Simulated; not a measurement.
# C4H4: structure from calculated spectroscopic constants

These gas-phase data were calculated for one isomer of C4H4 at B3LYP-D3(BJ)/def2-SVP (harmonic, unscaled wavenumbers; equilibrium rotational constants with average atomic masses):

```
rotational constants            : 50.91, 4.683, 4.289 GHz
all wavenumbers above 1500 cm⁻¹ : 3471, 3253, 3152, 3141, 2211, 1679
```

Candidates:

(1) `C=C=C=C`, a singlet
(2) `C=C1C=C1`, a singlet
(3) `C#CC=C`, a singlet

Question: Assign the data to one candidate and say why.

Answer: Candidate (3). The band at 3471 cm⁻¹ lies where the ≡C–H stretch is expected; (1), (2) have no mode between 3300 and 3560 cm⁻¹.

The same quantities for all candidates:

```tsv
	rotational constants (GHz)	wavenumbers above 1500 cm⁻¹	E above the lowest, B3LYP-D3(BJ)/def2-SVP (kcal/mol)
(1)	143.3, 3.961, 3.855	3204, 3204, 3118, 3115, 2216, 1698	3.0
(2)	29.14, 7.119, 5.721	3284, 3244, 3241, 3146, 1854, 1620	19.4
(3)	50.91, 4.683, 4.289	3471, 3253, 3152, 3141, 2211, 1679	0.0
```

Programs: an electronic-structure code.

Timing: 6 timed runs behind this (inputs of 8 atoms) needed 25 s to 3.5 min of wall time each (median 1.9 min), on one thread of AMD EPYC (Zen 3). The hosts were shared, and the program was a development build.
